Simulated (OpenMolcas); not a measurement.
**HBS (hydrogen boron sulfide), step by step**

Aim: the energy (HF/ANO-RCC-MB), then a single-point energy (CASSCF(4,4)/ANO-RCC-VTZP), then a single-point energy (CASPT2(4,4)/ANO-RCC-VTZP) of HBS (hydrogen boron sulfide). 

The calculation is run with OpenMolcas 26.06.

## Step 1: The molecule

HBS has 3 atoms, charge 0, and is taken as a singlet. As SMILES, `B=S`. The coordinates come from a GFN2-xTB relaxation.

Bond lengths: B1–S2 1.592 Å, B1–H3 1.144 Å. Angles: S2–B1–H3 179.9°.

## Step 2: A single-point energy at HF/ANO-RCC-MB (DKH2) (run 1)

The input, input.xyz:

```xyz
3

B     -0.041030    -0.016100     0.142540
S      0.395320     0.146510    -1.379660
H     -0.354300    -0.130410     1.237110
```

The input, step1.inp:

```
&GATEWAY
  Coord = input.xyz
  Basis = ANO-RCC-MB
  Group = NoSym

&SEWARD

&SCF
  PrOrbitals = 1 1
```

Launch:

```bash
$ export MOLCAS_MEM=1860
$ pymolcas step1.inp > step1.log
```

Output:

```text
--- Start Module: gateway ---
[...]
--- Stop Module: gateway /rc=_RC_ALL_IS_WELL_ ---
--- Start Module: seward ---
[...]
      Basis functions           15
--- Stop Module: seward /rc=_RC_ALL_IS_WELL_ ---
--- Start Module: scf ---
[...]
       Convergence after   8 Iterations
[...]
::    Total SCF energy                               -423.8042424129
[...]
      Total spin, S                                     0.0000000000
[...]
      Total electronic charge=   22.000000
      Total            charge=   -0.000000
[...]
      Dipole Moment (debye):
      Origin of the operator (angstrom)=    0.2689    0.0995   -0.9387
                   X= -4.2176E-01               Y= -1.5782E-01               Z=  1.4708E+00           Total=  1.5382E+00
      Quadrupole Moment (debye*angstrom):
[...]
--- Stop Module: scf /rc=_RC_ALL_IS_WELL_ ---
[...]
```

Wall time 2 s (1 thread of Arm Neoverse V1, shared host); peak memory 0.37 GiB.

## Step 3: The energy at CASSCF(4,4)/ANO-RCC-VTZP (DKH2, RICD fitting) (run 2)

input.xyz is that of step 2.

The input, step2.inp:

```
* BHS CASSCF
>>> EXPORT MOLCAS_PRINT=2

&GATEWAY
  Coord
  input.xyz
  Basis
  ANO-RCC-MB
  Group
  NoSym

&SEWARD

&RASSCF
  FileOrb
  $CurrDir/step1.ScfOrb
  Spin
  1
  Nactel
  4 0 0
  Inactive
  9
  Ras2
  4
  OrbListing
  Nothing
>>> COPY $Project.RunFile RUNFIL1
>>> COPY $Project.RasOrb INPORB

&GATEWAY
  Coord
  input.xyz
  Basis
  ANO-RCC-VTZP
  Group
  NoSym
  RICD

&SEWARD
>>> COPY $Project.RunFile RUNFIL2

&EXPBAS

&RASSCF
  FileOrb
  $Project.ExpOrb
  Spin
  1
  Nactel
  4 0 0
  Inactive
  9
  Ras2
  4
  OrbListing
  Nothing
  OrbAppear
  Compact
```

Launch:

```bash
$ export MOLCAS_MEM=1860
$ pymolcas step2.inp > step2.log
```

Output:

```text
--- Start Module: gateway ---
[...]
--- Stop Module: gateway /rc=_RC_ALL_IS_WELL_ ---
[...]
      Basis functions           15
[...]
      Number of active orbitals                  4
[...]
      Spin quantum number                      0.0
[...]
      Active orbitals                            4
[...]
      Number of CSFs                            20
[...]
      Number of root(s) required                 1
[...]
      Convergence after  9 iterations
[...]
      printout of CI-coefficients larger than  0.05 for root  1
      energy=    -423.846839
      conf/sym  1111     Coeff  Weight
             1  2200  -0.97188 0.94454
             6  2020   0.11975 0.01434
            10  udud  -0.10593 0.01122
            14  0202   0.11975 0.01434
            15  uudd  -0.10873 0.01182
      Natural orbitals and occupation numbers for root  1
      sym 1:   1.943159   1.943158   0.056842   0.056841
      ************************************************************************************************************************
      *                                                    Final results                                                     *
[...]
::    RASSCF root number  1 Total energy:   -423.84683855
[...]
      Basis functions           78
[...]
--- Start Module: expbas ---
[...]
--- Stop Module: expbas /rc=_RC_ALL_IS_WELL_ ---
--- Start Module: rasscf ---
[...]
      Convergence after 13 iterations
[...]
      Natural orbitals and occupation numbers for root  1
      sym 1:   1.952515   1.952515   0.047485   0.047485
      ************************************************************************************************************************
      *                                                    Final results                                                     *
[...]
::    RASSCF root number  1 Total energy:   -423.96766648
[...]
      Total electronic charge=   22.000000
      Total            charge=   -0.000000
[...]
      Dipole Moment (debye):
      Origin of the operator (angstrom)=    0.2689    0.0995   -0.9387
                   X= -3.6948E-01               Y= -1.3665E-01               Z=  1.2897E+00           Total=  1.3485E+00
      Quadrupole Moment (debye*angstrom):
[...]
--- Stop Module: rasscf /rc=_RC_ALL_IS_WELL_ ---
[...]
```

Wall time 8.1 s (1 thread of Arm Neoverse V1, shared host); peak memory 0.37 GiB.

## Step 4: The energy at CASPT2(4,4)/ANO-RCC-VTZP (DKH2, RICD fitting, ipea shift 0.25 Eh, pt2 variant SS) (run 3)

input.xyz is that of step 3.

The input, step3.inp:

```
&GATEWAY
 COORD=input.xyz
 BASIS=ANO-RCC-VTZP
 GROUP=NoSym
 RICD

&SEWARD

&RASSCF
 FILEORB=$CurrDir/step2.RasOrb
 SPIN=1
 NACTEL=4 0 0
 INACTIVE=9
 RAS2=4
 ORBLISTING=Nothing
 ORBAPPEAR=Compact

&CASPT2
 IMAGINARY=0.2
```

Launch:

```bash
$ export MOLCAS_MEM=1860
$ pymolcas step3.inp > step3.log
```

Output:

```text
--- Start Module: gateway ---
[...]
--- Stop Module: gateway /rc=_RC_ALL_IS_WELL_ ---
[...]
      Basis functions           78
[...]
--- Start Module: rasscf ---
[...]
      Number of active orbitals                  4
[...]
      Spin quantum number                      0.0
[...]
      Active orbitals                            4
[...]
      Number of CSFs                            20
[...]
      Number of root(s) required                 1
[...]
      Convergence after  4 iterations
[...]
      printout of CI-coefficients larger than  0.05 for root  1
      energy=    -423.967667
      conf/sym  1111     Coeff  Weight
             1  2200  -0.97640 0.95335
             6  2020   0.11489 0.01320
            10  udud  -0.10010 0.01002
            14  0202   0.11489 0.01320
            15  uudd  -0.09254 0.00856
      Natural orbitals and occupation numbers for root  1
      sym 1:   1.952517   1.952516   0.047484   0.047483
      ************************************************************************************************************************
      *                                                    Final results                                                     *
[...]
::    RASSCF root number  1 Total energy:   -423.96766650
[...]
      Total electronic charge=   22.000000
      Total            charge=   -0.000000
[...]
      Dipole Moment (debye):
      Origin of the operator (angstrom)=    0.2689    0.0995   -0.9387
                   X= -3.6946E-01               Y= -1.3650E-01               Z=  1.2897E+00           Total=  1.3485E+00
      Quadrupole Moment (debye*angstrom):
[...]
--- Stop Module: rasscf /rc=_RC_ALL_IS_WELL_ ---
[...]
--- Start Module: caspt2 ---
[...]
      E2 (Variational):          -0.2223105719
      Total energy:            -424.1899770768
[...]
      Reference weight:           0.91679
[...]
::    CASPT2 Root  1     Total energy:   -424.18997708
[...]
--- Stop Module: caspt2 /rc=_RC_ALL_IS_WELL_ ---
[...]
```

Run time: 5.7 s. Hardware: 1 thread of Arm Neoverse V1, shared host; peak memory 0.083 GiB.

## Step 5: Summary of results

```
                                                       quantity          value
                             run 1, HF/ANO-RCC-MB: total energy  -423.80424 Eh
                            run 1, HF/ANO-RCC-MB: dipole moment         1.54 D
                              run 1, HF/ANO-RCC-MB: HOMO energy      -12.41 eV
                              run 1, HF/ANO-RCC-MB: LUMO energy        1.97 eV
                            run 1, HF/ANO-RCC-MB: HOMO–LUMO gap       14.38 eV
                  run 2, CASSCF(4,4)/ANO-RCC-VTZP: total energy  -423.96767 Eh
run 2, CASSCF(4,4)/ANO-RCC-VTZP: dipole moment (CASSCF density)         1.35 D
                  run 3, CASPT2(4,4)/ANO-RCC-VTZP: total energy  -424.18998 Eh
run 3, CASPT2(4,4)/ANO-RCC-VTZP: dipole moment (CASSCF density)         1.35 D
```
